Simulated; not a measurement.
C$_{3}$H$_{6}$Cl, charge -1, singlet, at the geometry of the source list (a gas-phase anion, which may not be bound at this level); the program with CCSD(T)/STO-3G.

The program was given this input:
Input:
```yaml
crystal:
  periodic: [false, false, false]
  atoms:
    - {symbol: C, position_ang: [0.04979000, -0.68414400, 0.00000000]}
    - {symbol: C, position_ang: [1.52274800, -0.28696800, 0.00000000]}
    - {symbol: C, position_ang: [-0.84283900, 0.54112100, 0.00000000]}
    - {symbol: H, position_ang: [-0.17910800, -1.29391700, 0.87920100]}
    - {symbol: H, position_ang: [-0.17910800, -1.29391700, -0.87920100]}
    - {symbol: Cl, position_ang: [-2.57564900, 0.09794300, 0.00000000]}
    - {symbol: H, position_ang: [1.77204300, 0.30590400, -0.88473000]}
    - {symbol: H, position_ang: [1.77204300, 0.30590400, 0.88473000]}
    - {symbol: H, position_ang: [-0.66995800, 1.15403600, 0.88646000]}
    - {symbol: H, position_ang: [-0.66995800, 1.15403600, -0.88646000]}
basis:
  gaussian:
    orbitals: STO-3G
total_charge: -1
magnetization: {spin_polarized: false}
correlation: {method: ccsd_t, electrons: outside_noble_gas}
accuracy: high
```

The log (banner, timings and long lists left out):

```
Functional definition: HF
604 factors; integrals over basis functions are off by at most 3.5e-8 eV
mean field evaluation 1: about -15507.8958 eV, gradient 3.0e1 eV
mean field evaluation 2: about -15508.1446 eV, gradient 3.0e1 eV
mean field evaluation 4: about -15511.2678 eV, gradient 2.1e0 eV
mean field evaluation 8: about -15511.2969 eV, gradient 3.9e-2 eV
mean field evaluation 16: about -15510.6730 eV, gradient 9.9e0 eV
mean field -15511.29693501 eV, -570.0296484270 hartree, gradient 1.5e-8 eV, S^2 0.000000; 0 other end points of the search recorded, 0 dependent functions left out
8 core orbitals not correlated
reference -15511.29693501 eV, -570.0296484270 hartree; 13, 13 occupied and 9, 9 virtual orbitals, 604 factors
second order -4.04898303 eV of doubles, -0.00000000 eV of singles
cycle   1  -4.89893224 eV  change   -8.5e-1 eV  update   7.9e-2
cycle   2  -5.25050148 eV  change   -3.5e-1 eV  update   3.1e-2
cycle   3  -5.35464717 eV  change   -1.0e-1 eV  update   2.2e-2
cycle   4  -5.36972640 eV  change   -1.5e-2 eV  update   8.3e-3
cycle   5  -5.36555832 eV  change    4.2e-3 eV  update   4.5e-3
cycle   6  -5.36396186 eV  change    1.6e-3 eV  update   1.7e-3
cycle   7  -5.36368964 eV  change    2.7e-4 eV  update   4.8e-4
cycle   8  -5.36364685 eV  change    4.3e-5 eV  update   1.4e-4
cycle   9  -5.36367818 eV  change   -3.1e-5 eV  update   4.4e-5
cycle  10  -5.36369136 eV  change   -1.3e-5 eV  update   1.7e-5
cycle  11  -5.36368820 eV  change    3.2e-6 eV  update   6.2e-6
cycle  12  -5.36369204 eV  change   -3.8e-6 eV  update   1.6e-6
cycle  13  -5.36369347 eV  change   -1.4e-6 eV  update   6.2e-7
cycle  14  -5.36369469 eV  change   -1.2e-6 eV  update   2.6e-7
cycle  15  -5.36369496 eV  change   -2.7e-7 eV  update   8.4e-8
cycle  16  -5.36369496 eV  change   -1.9e-9 eV  update   4.0e-8
cycle  17  -5.36369494 eV  change    1.7e-8 eV  update   2.2e-8
cycle  18  -5.36369412 eV  change    8.3e-7 eV  update   1.8e-7
cycle  19  -5.36369394 eV  change    1.7e-7 eV  update   6.1e-8
cycle  20  -5.36369387 eV  change    6.5e-8 eV  update   2.8e-8
cycle  21  -5.36369387 eV  change    2.4e-9 eV  update   1.0e-8
cycle  22  -5.36369387 eV  change    1.3e-9 eV  update   3.5e-9
cycle  23  -5.36369387 eV  change   7.0e-10 eV  update  7.9e-10
perturbative correction -0.06218244 eV, -0.0022851626 hartree
Total energy: -15516.72281132 eV, -570.2290457037 hartree
```
